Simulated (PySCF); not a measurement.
## Electronic absorption of C3H7P

C3H7P.
SMILES: `C[C@@H]1CP1`

Level of theory: PySCF 2.14.0, density-fitted response routines, TDDFT PBE0/def2-SVPD, vertical, gas phase, core orbitals frozen in the response. Isolated species at its GFN2-xTB geometry, gas phase.

**Question.** Predict the UV-vis stick spectrum at this level.

**Answer.** 

```json
{"state": "S1", "E (eV)": "6.43", "E (hartree)": "0.2362", "f": "0.033", "main configurations (H = HOMO, L = LUMO)": "H→L (89%)"}
{"state": "S2", "E (eV)": "6.67", "E (hartree)": "0.2451", "f": "0.029", "main configurations (H = HOMO, L = LUMO)": "H→L+1 (73%), H-1→L (17%)"}
{"state": "S3", "E (eV)": "6.87", "E (hartree)": "0.2526", "f": "0.012", "main configurations (H = HOMO, L = LUMO)": "H-1→L+1 (84%)"}
{"state": "S4", "E (eV)": "7.17", "E (hartree)": "0.2635", "f": "0.046", "main configurations (H = HOMO, L = LUMO)": "H-1→L (50%), H→L+1 (19%), H→L+2 (14%)"}
{"state": "S5", "E (eV)": "7.42", "E (hartree)": "0.2726", "f": "0.016", "main configurations (H = HOMO, L = LUMO)": "H→L+3 (48%), H→L+2 (46%)"}
{"state": "S6", "E (eV)": "7.66", "E (hartree)": "0.2817", "f": "0.204", "main configurations (H = HOMO, L = LUMO)": "H→L+3 (37%), H→L+2 (21%), H-1→L+2 (16%)"}
{"state": "S7", "E (eV)": "7.76", "E (hartree)": "0.2852", "f": "0.019", "main configurations (H = HOMO, L = LUMO)": "H-1→L+2 (54%), H-1→L+3 (19%), H→L+2 (10%)"}
{"state": "S8", "E (eV)": "7.89", "E (hartree)": "0.2899", "f": "0.117", "main configurations (H = HOMO, L = LUMO)": "H-1→L+3 (48%), H→L+4 (23%), H-2→L (10%)"}
```

Triplets, Tamm–Dancoff:

| state | E (eV) | λ (nm) | main configurations (H = HOMO, L = LUMO) |
| --- | --- | --- | --- |
| T1 | 5.27 | 235.4 | H→L (82%), H→L+1 (8%) |
| T2 | 5.51 | 225.2 | H-1→L (73%), H→L+1 (10%) |
| T3 | 5.79 | 214.3 | H→L+1 (48%), H-1→L (19%), H→L+2 (12%) |

The lowest singlet lies at 6.43 eV (193 nm, vacuum ultraviolet) and is of moderate strength; its leading configuration is HOMO→LUMO (89%). The most intense listed level is S6 at 7.66 eV (162 nm, f = 0.204), 1.24 eV above S1. Löwdin shares by element: HOMO phosphorus 52%, carbon 28% or more, hydrogen 6% or more; LUMO phosphorus 41%, carbon 32% or more, hydrogen 9% or more (atoms not listed hold the other 18%). Weighted by f, the mean energy of these states is 7.50 eV. Orbital energies (eV): HOMO-3 -10.18, HOMO-2 -9.10, HOMO-1 -7.64, HOMO -7.24, LUMO 0.42, LUMO+1 0.67, LUMO+2 1.32. The oscillator strengths of these states sum to 0.476; summed over the whole spectrum of an exact calculation they would give the number of electrons, 40 (Thomas–Reiche–Kuhn). Only the lowest 8 singlets were computed, as vertical energies without vibronic structure.

Cost: the TDDFT PBE0/def2-SVPD run behind this (11 atoms in its input) took 9.7 s (wall time) on one thread of Arm Neoverse V1, with a peak memory of 0.54 GiB. The host was shared with other jobs, which can slow a run.
